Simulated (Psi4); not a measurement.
# PH2 (SMILES [PH2]) at UB2PLYP/cc-pVTZ (density fitting for correlation)

Aim: the energy change on altering one bond length of PH2 at UB2PLYP/cc-pVTZ (density fitting for correlation), from 2 runs. 

The calculation is run with Psi4 1.11.

1 further run of the same task is left out (set aside as unsound or not needed).

## Step 1: The system as given

PH2 has 3 atoms, charge 0, and is taken as a doublet. As SMILES, `[PH2]`. Geometry: relaxed at PBE0-D4/def2-TZVP.

Bond lengths: P1–H2 1.424 Å, P1–H3 1.424 Å. Angles: H2–P1–H3 91.5°.

## Step 2: A single-point energy at UB2PLYP/cc-pVTZ (density fitting for correlation)

calc.inp

```
memory 2200 mb

molecule {
  0 2
  P      0.525730    -0.309370     0.258210
  H      0.114640     1.051490     0.176750
  H     -0.640370    -0.742120    -0.434970
  symmetry c1
  no_reorient
  no_com
}

set reference uks
set puream true
set e_convergence 1e-09
set d_convergence 1e-08
set scf_type pk
set dft_radial_points 99
set dft_spherical_points 590
set num_frozen_docc 5
set maxiter 100

E, wfn = energy('b2plyp/cc-pVTZ', return_wfn=True)
```

Run with:

```console
$ psi4 -i calc.inp -o calc.out -n 1
```

calc.out:

```text
Psi4 1.11 release

   => Loading Basis Set <=

    Name: CC-PVTZ
    Role: ORBITAL
    Keyword: BASIS

         ---------------------------------------------------------
                                   SCF
                              UKS Reference
                        1 Threads,   2098 MiB Core
         ---------------------------------------------------------

  ==> Geometry <==

    Molecular point group: c1
    Full point group: C1

    Geometry (in Angstrom), charge = 0, multiplicity = 2:

       Center              X                  Y                   Z               Mass
    ------------   -----------------  -----------------  -----------------  -----------------
         P            0.525730000000    -0.309370000000     0.258210000000    30.973761998420
         H            0.114640000000     1.051490000000     0.176750000000     1.007825032230
         H           -0.640370000000    -0.742120000000    -0.434970000000     1.007825032230

  Running in c1 symmetry.

  Rotational constants: A =      8.03923  B =      1.22054  C =      1.05966 [cm^-1]
  Rotational constants: A = 241010.12788  B =  36590.92265  C =  31767.82988 [MHz]
  Nuclear repulsion =   11.408385682516982

  Charge       = 0
  Multiplicity = 2
  Electrons    = 17
  Nalpha       = 9
  Nbeta        = 8

  ==> Algorithm <==

  SCF Algorithm Type is PK.
  DIIS enabled.
  MOM disabled.
  Fractional occupation disabled.
  Guess Type is SAD.
  Energy threshold   = 1.00e-09
  Density threshold  = 1.00e-08
  Integral threshold = 1.00e-12

  ==> Primary Basis <==

  Basis Set: CC-PVTZ
    Blend: CC-PVTZ
    Number of shells: 24
    Number of basis functions: 62
    Number of Cartesian functions: 69
    Spherical Harmonics?: true
    Max angular momentum: 3

  ==> DFT Potential <==

   => LibXC <=

    Version 7.1.2

   => Composite Functional: B2PLYP <=

    B2PLYP Double Hybrid Exchange-Correlation Functional

    Deriv               =              1
    GGA                 =           TRUE
    Meta                =          FALSE

    Exchange Hybrid     =           TRUE
    MP2 Hybrid          =           TRUE

   => Exchange Functionals <=

    0.4700     XC_GGA_X_B88

   => Exact (HF) Exchange <=

    0.5300               HF

   => Correlation Functionals <=

    0.7300     XC_GGA_C_LYP

   => MP2 Correlation <=

    0.2700       MP2

   => LibXC Density Thresholds  <==

    XC_GGA_C_LYP:  1.00E-14
    XC_GGA_X_B88:  1.00E-15

   => Molecular Quadrature <=

    Radial Scheme          =       TREUTLER
    Pruning Scheme         =           NONE
    Nuclear Scheme         =       TREUTLER

    Blocking Scheme        =         OCTREE
    BS radius alpha        =              1
    Pruning alpha          =              1
    Radial Points          =             99
    Spherical Points       =            590
    Total Points           =         167699
    Total Blocks           =           1286
    Max Points             =            255
    Max Functions          =             62
    Weights Tolerance      =       1.00E-15

  ==> Integral Setup <==

  Using in-core PK algorithm.
   Calculation information:
      Number of atoms:                   3
      Number of AO shells:              24
      Number of primitives:             76
      Number of atomic orbitals:        69
      Number of basis functions:        62

      Integral cutoff                 1.00e-12
      Number of threads:                 1

  Performing in-core PK
  Using 3816162 doubles for integral storage.
  We computed 45150 shell quartets total.
  Whereas there are 45150 unique shell quartets.

  ==> DiskJK: Disk-Based J/K Matrices <==

    J tasked:                  Yes
    K tasked:                  Yes
    wK tasked:                  No
    Memory [MiB]:             1274
    Schwarz Cutoff:          1E-12

  Cached 100.0% of DFT collocation blocks in 0.292 [GiB].

  Minimum eigenvalue in the overlap matrix is 3.5382712849E-03.
  Reciprocal condition number of the overlap matrix is 7.7098276796E-04.
    Using symmetric orthogonalization.

  ==> Pre-Iterations <==

  SCF Guess: Superposition of Atomic Densities via on-the-fly atomic UHF (no occupation information).

   -------------------------
    Irrep   Nso     Nmo
   -------------------------
     A         62      62
   -------------------------
    Total      62      62
   -------------------------

  ==> Iterations <==

                        Total Energy        Delta E     RMS |[F,P]|

   @UKS iter SAD:  -341.95259508915666   -3.41953e+02   0.00000e+00
   @UKS iter   1:  -342.32515146753286   -3.72556e-01   3.28522e-03 ADIIS/DIIS
   @UKS iter   2:  -342.34075162803663   -1.56002e-02   1.50635e-03 ADIIS/DIIS
   @UKS iter   3:  -342.34440719365369   -3.65557e-03   1.69931e-04 ADIIS/DIIS
   @UKS iter   4:  -342.34457200214473   -1.64808e-04   4.70314e-05 DIIS
   @UKS iter   5:  -342.34458308891573   -1.10868e-05   1.37087e-05 DIIS
   @UKS iter   6:  -342.34458423500138   -1.14609e-06   2.70571e-06 DIIS
   @UKS iter   7:  -342.34458428934425   -5.43429e-08   5.85734e-07 DIIS
   @UKS iter   8:  -342.34458429181507   -2.47081e-09   1.49430e-07 DIIS
   @UKS iter   9:  -342.34458429200106   -1.85992e-10   4.86359e-08 DIIS
   @UKS iter  10:  -342.34458429202459   -2.35332e-11   1.65712e-08 DIIS
   @UKS iter  11:  -342.34458429202755   -2.95586e-12   2.69174e-09 DIIS
  Energy and wave function converged.

  ==> Post-Iterations <==

   Electrons on quadrature grid:
      Nalpha   =    9.0000000493 ; deviation = 4.932e-08
      Nbeta    =    8.0000000512 ; deviation = 5.120e-08
      Ntotal   =   17.0000001005 ; deviation = 1.005e-07

   @Spin Contamination Metric:   8.758652782E-03
   @S^2 Expected:                7.500000000E-01
   @S^2 Observed:                7.587586528E-01
   @S   Expected:                5.000000000E-01
   @S   Observed:                5.000000000E-01

    Orbital Energies [Eh]
    ---------------------

    Alpha Occupied:

       1A    -78.298348     2A     -6.953603     3A     -5.011889
       4A     -5.002058     5A     -4.999639     6A     -0.728403
       7A     -0.443999     8A     -0.361544     9A     -0.301497

    Alpha Virtual:

      10A      0.074120    11A      0.077867    12A      0.232140
      13A      0.235320    14A      0.315983    15A      0.317147
      16A      0.319203    17A      0.322796    18A      0.331915
      19A      0.409819    20A      0.473016    21A      0.582207
      22A      0.663593    23A      0.854608    24A      0.895657
      25A      0.923208    26A      0.971376    27A      1.128280
      28A      1.201539    29A      1.333891    30A      1.341387
      31A      1.342865    32A      1.415090    33A      1.490087
      34A      1.547264    35A      1.617337    36A      1.623279
      37A      1.627648    38A      1.709580    39A      1.782417
      40A      1.811247    41A      2.030545    42A      2.180698
      43A      2.479990    44A      2.600678    45A      2.748093
      46A      3.298644    47A      3.355103    48A      3.356173
      49A      3.482443    50A      3.631262    51A      3.668234
      52A      3.695357    53A      3.715624    54A      3.820738
      55A      4.042072    56A      4.064130    57A      4.082345
      58A      4.224534    59A      4.266982    60A      4.293795
      61A      4.828544    62A      5.394939

    Beta Occupied:

       1A    -78.292884     2A     -6.947626     3A     -4.998676
       4A     -4.996862     5A     -4.989548     6A     -0.684064
       7A     -0.438384     8A     -0.344430

    Beta Virtual:

       9A     -0.059111    10A      0.078214    11A      0.087544
      12A      0.232820    13A      0.269172    14A      0.322953
      15A      0.346942    16A      0.361909    17A      0.363341
      18A      0.367957    19A      0.413430    20A      0.484843
      21A      0.602067    22A      0.668390    23A      0.865474
      24A      0.898258    25A      0.940969    26A      0.977133
      27A      1.134299    28A      1.226411    29A      1.347816
      30A      1.365277    31A      1.372331    32A      1.441423
      33A      1.511564    34A      1.575928    35A      1.624198
      36A      1.643467    37A      1.668105    38A      1.732462
      39A      1.787775    40A      1.813255    41A      2.070657
      42A      2.184730    43A      2.484121    44A      2.600197
      45A      2.747463    46A      3.298722    47A      3.354780
      48A      3.357664    49A      3.483819    50A      3.636056
      51A      3.665956    52A      3.698151    53A      3.718690
      54A      3.817791    55A      4.044085    56A      4.061288
      57A      4.084021    58A      4.225403    59A      4.266254
      60A      4.293695    61A      4.827859    62A      5.399468

    Final Occupation by Irrep:
              A
    DOCC [     8 ]
    SOCC [     1 ]
    NA   [     9 ]
    NB   [     8 ]

  @UKS Final Energy:  -342.34458429202755

   => Energetics <=

    Nuclear Repulsion Energy =             11.4083856825169825
    One-Electron Energy =                -495.5612560898229617
    Two-Electron Energy =                 153.2214584638601593
    DFT Exchange-Correlation Energy =     -11.4131723485817869
    Empirical Dispersion Energy =           0.0000000000000000
    VV10 Nonlocal Energy =                  0.0000000000000000
    Total Energy =                       -342.3445842920276050

  UHF NO Occupations:
  HONO-2 :    7  A 1.9996523
  HONO-1 :    8  A 1.9961457
  HONO-0 :    9  A 1.0000000
  LUNO+0 :   10  A 0.0038543
  LUNO+1 :   11  A 0.0003477
  LUNO+2 :   12  A 0.0001833
  LUNO+3 :   13  A 0.0000013

Computation Completed

Properties will be evaluated at   0.000000,   0.000000,   0.000000 [a0]

Properties computed using the SCF density matrix

 Multipole Moments:

 ------------------------------------------------------------------------------------
     Multipole            Electronic (a.u.)      Nuclear  (a.u.)        Total (a.u.)
 ------------------------------------------------------------------------------------

 L = 1.  Multiply by 2.5417464519 to convert [e a0] to [Debye]
 Dipole X            :        -14.0955227           13.9088000           -0.1867227
 Dipole Y            :          8.2946205           -8.1847440            0.1098765
 Dipole Z            :         -6.9229371            6.8312277           -0.0917094
 Magnitude           :                                                    0.2352633

 ------------------------------------------------------------------------------------

	total time  =         14 seconds =       0.23 minutes

   => Loading Basis Set <=

    Name: (CC-PVTZ AUX)
    Role: RIFIT
    Keyword: DF_BASIS_MP2

	 --------------------------------------------------------
	                          DF-MP2
	      2nd-Order Density-Fitted Moller-Plesset Theory
	              UMP2 Wavefunction,   1 Threads

	 --------------------------------------------------------

	 --------------------------------------------------------
	                 NBF =    62, NAUX =   182
	 --------------------------------------------------------
	   CLASS    FOCC     OCC    AOCC    AVIR     VIR    FVIR
	   ALPHA       5       9       4      53      53       0
	    BETA       5       8       3      54      54       0
	 --------------------------------------------------------

	-----------------------------------------------------------
	 ==================> DF-MP2 Energies <====================
	-----------------------------------------------------------
	 Reference Energy          =    -342.3445842920275481 [Eh]
	 Singles Energy            =      -0.0000000000000000 [Eh]
	 Same-Spin Energy          =      -0.0305108257716879 [Eh]
	 Opposite-Spin Energy      =      -0.1403649316321585 [Eh]
	 Correlation Energy        =      -0.1708757574038464 [Eh]
	 Total Energy              =    -342.5154600494313968 [Eh]
	-----------------------------------------------------------
	 ================> DF-SCS-MP2 Energies <==================
	-----------------------------------------------------------
	 SCS Same-Spin Scale       =       0.3333333333333333 [-]
	 SCS Opposite-Spin Scale   =       1.2000000000000000 [-]
	 SCS Same-Spin Energy      =      -0.0101702752572293 [Eh]
	 SCS Opposite-Spin Energy  =      -0.1684379179585902 [Eh]
	 SCS Correlation Energy    =      -0.1786081932158195 [Eh]
	 SCS Total Energy          =    -342.5231924852433849 [Eh]
	-----------------------------------------------------------

    B2PLYP Energy Summary
    ---------------------
    DFT Reference Energy                  =  -342.3445842920275481
    Scaled MP2 Correlation                =    -0.0461364544990385
    @Final double-hybrid DFT total energy =  -342.3907207465265969

	total time  =          0 seconds =       0.00 minutes

    Psi4 run time: 0:00:14.19
```

Wall time 17 s (1 thread of Intel Xeon at 2.50GHz (Skylake/Cascade Lake), shared host); peak memory 0.73 GiB.

[end of part 1 of 2]
